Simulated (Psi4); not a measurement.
# SiHClF (SMILES F[SiH]Cl): CASSCF(7,7)/def2-SVP (density fitting, density fitting for correlation, nat orbs yes, sweep point 4)

What is the energy change on altering one bond length of SiHClF at CASSCF(7,7)/def2-SVP (density fitting, density fitting for correlation, nat orbs yes, sweep point 4)? Input form: a Python script.

Program for the calculation: Psi4 1.11.

2 further runs of the same task are left out: 1 that didn't finish, 1 set aside as unsound or not needed.

### Step 1. The system as given

The species is SiHClF (4 atoms), meant as a doublet with charge 0. As SMILES, `F[SiH]Cl`. The shape is that of a GFN2-xTB optimisation.

Bond lengths: F1–Si2 1.620 Å, Si2–Cl3 2.009 Å, Si2–H4 1.445 Å. Angles: F1–Si2–Cl3 105.9°, F1–Si2–H4 102.9°, Cl3–Si2–H4 115.7°.

### Step 2. The energy at CASSCF(7,7)/def2-SVP (density fitting, density fitting for correlation, nat orbs yes, sweep point 4)

run.py

```python
import psi4

psi4.set_memory(1600000000)
psi4.set_num_threads(1)
psi4.core.set_output_file('clfhsi.out', False)

mol = psi4.geometry("""
0 2
F     -1.87640356    -0.64687215     2.00783401
Si    -0.38718599    -0.42180577    -0.65656644
Cl     3.27419618    -1.03299989     0.14261763
H     -1.01060663     2.10167781    -1.49388519
units bohr
symmetry c1
""")

psi4.set_options({
    'basis': 'def2-SVP',
    'reference': 'rohf',
    'puream': True,
    'scf_type': 'df',
    'restricted_docc': [17],
    'active': [7],
    'mcscf_type': 'df',
    'mcscf_maxiter': 80,
    'mcscf_r_convergence': 0.0001,
    'mcscf_e_convergence': 1e-06,
    'nat_orbs': True,
    'maxiter': 150,
})

E, wfn = psi4.energy('casscf', molecule=mol, return_wfn=True)
print('E =', round(E, 9))
```

The run is started by

```
$ python run.py
```

clfhsi.out:

```text
[...]
  Running in c1 symmetry.
[...]
  Nuclear repulsion =  141.879665284982593
[...]
  Multiplicity = 2
[...]
  Nalpha       = 21
  Nbeta        = 20
[...]
    Number of basis functions: 55
[...]
   @DF-ROHF iter   1:  -848.14646522721841   -4.93082e-01   4.16761e-03 DIIS
[...]
   @DF-ROHF iter  10:  -848.19398463301400   -1.61435e-11   9.69409e-09 DIIS
[...]
    Orbital Energies [Eh]
    ---------------------
    Doubly Occupied:
       1A   -104.805203     2A    -68.849017     3A    -26.279197
       4A    -10.570917     5A     -8.045377     6A     -8.042691
       7A     -8.042646     8A     -6.213494     9A     -4.324228
      10A     -4.323122    11A     -4.322048    12A     -1.558274
      13A     -1.119054    14A     -0.758938    15A     -0.672017
      16A     -0.664633    17A     -0.624413    18A     -0.539453
      19A     -0.495095    20A     -0.486280
    Singly Occupied:
      21A     -0.160024
[...]
Warning: iopen=0,opentype!=closed. Making iopen=1
[...]
   @DF-MCSCF Final Energy: -848.243737112597046
[...]
   ==> Energetics <==
    SCF energy =         -848.193984633013997
    Total MCSCF energy = -848.243737112597046
[...]
 Multipole Moments:
 ------------------------------------------------------------------------------------
     Multipole            Electronic (a.u.)      Nuclear  (a.u.)        Total (a.u.)
 ------------------------------------------------------------------------------------
 L = 1.  Multiply by 2.5417464519 to convert [e a0] to [Debye]
 Dipole X            :          0.7706190           -0.7707794           -0.0001604
 Dipole Y            :         -1.4531134            1.5277147            0.0746013
 Dipole Z            :          0.9601378           -1.6866096           -0.7264718
 Magnitude           :                                                    0.7302922
[...]
```

The script printed:

```text
E = -848.243737109
```

Wall time 9.3 s (1 thread of Intel Xeon Platinum 8259CL at 2.50GHz (Skylake/Cascade Lake), shared host); peak memory 0.2 GiB.

### Step 3. The distorted shape, same level

calc.py

```python
import psi4

psi4.set_memory(1600000000)
psi4.set_num_threads(1)
psi4.set_output_file('run.log', False)

mol = psi4.geometry("""
0 2
F     -3.06777005    -0.82692337     4.13934114
Si    -0.38718599    -0.42180577    -0.65656644
Cl     3.27419618    -1.03299989     0.14261763
H     -1.01060663     2.10167781    -1.49388519
units au
symmetry c1
""")

options = {'basis': 'def2-SVP', 'reference': 'rohf', 'puream': True, 'scf_type': 'df', 'restricted_docc': [17], 'active': [7], 'mcscf_type': 'df', 'mcscf_maxiter': 80, 'mcscf_r_convergence': 0.0001, 'mcscf_e_convergence': 1e-06, 'nat_orbs': True, 'maxiter': 150}
psi4.set_options(options)

E = psi4.energy("casscf", molecule=mol)
print('E =', round(E, 9))
```

The run is started by

```
$ python calc.py
```

run.log:

```text
[...]
  Running in c1 symmetry.
[...]
  Nuclear repulsion =  115.488056486789134
[...]
  Multiplicity = 2
[...]
  Nalpha       = 21
  Nbeta        = 20
[...]
    Number of basis functions: 55
[...]
   @DF-ROHF iter   1:  -847.84280954178905   -7.43639e-01   6.98467e-03 DIIS
[...]
   @DF-ROHF iter  15:  -847.98735892924356   -1.85310e-11   5.97635e-09 DIIS
[...]
    Orbital Energies [Eh]
    ---------------------
    Doubly Occupied:
       1A   -104.874204     2A    -68.941070     3A    -26.074544
       4A    -10.638562     5A     -8.112861     6A     -8.110096
       7A     -8.109886     8A     -6.302897     9A     -4.411394
      10A     -4.411083    11A     -4.409595    12A     -1.283135
      13A     -1.179867    14A     -0.753429    15A     -0.615977
      16A     -0.554105    17A     -0.551266    18A     -0.428901
      19A     -0.428415    20A     -0.385633
    Singly Occupied:
      21A     -0.248522
[...]
Warning: iopen=0,opentype!=closed. Making iopen=1
[...]
      Warning! Maxstep = 0.60, scaling to 0.50
   @DF-MCSCF  2:   -848.058832047699   -5.2619e-02  7.03e-03  0.00e+00   12    1  TS
[...]
   @DF-MCSCF Final Energy: -848.099790478835871
[...]
   ==> Energetics <==
    SCF energy =         -847.987358929243442
    Total MCSCF energy = -848.099790478835871
[...]
 Multipole Moments:
 ------------------------------------------------------------------------------------
     Multipole            Electronic (a.u.)      Nuclear  (a.u.)        Total (a.u.)
 ------------------------------------------------------------------------------------
 L = 1.  Multiply by 2.5417464519 to convert [e a0] to [Debye]
 Dipole X            :          0.8268977           -0.3059285            0.5209692
 Dipole Y            :         -1.3336487            1.5979676            0.2643189
 Dipole Z            :          0.9934630           -2.5182874           -1.5248244
 Magnitude           :                                                    1.6329001
[...]
```

On the terminal:

```text
E = -848.099789856
```

It took 13 s on 1 thread of Intel Xeon Platinum 8259CL at 2.50GHz (Skylake/Cascade Lake), shared host; peak memory 0.2 GiB.

### Step 4. Outcome

Level: CASSCF(7,7)/def2-SVP (density fitting, density fitting for correlation, nat orbs yes, sweep point 4).

```
                                                          quantity          value
                                         first shape: total energy  -848.24374 Eh
                   first shape: dipole moment (correlated density)         1.86 D
                                     distorted shape: total energy  -848.09979 Eh
               distorted shape: dipole moment (correlated density)         4.15 D
energy change with the F1–Si2 bond stretched from 1.620 to 2.915 Å       3.917 eV
```

In words: With the F1–Si2 bond stretched from 1.620 to 2.915 Å the energy rises by 3.92 eV (90 kcal/mol). The first shape isn't relaxed at this level, so the change isn't measured from a minimum.
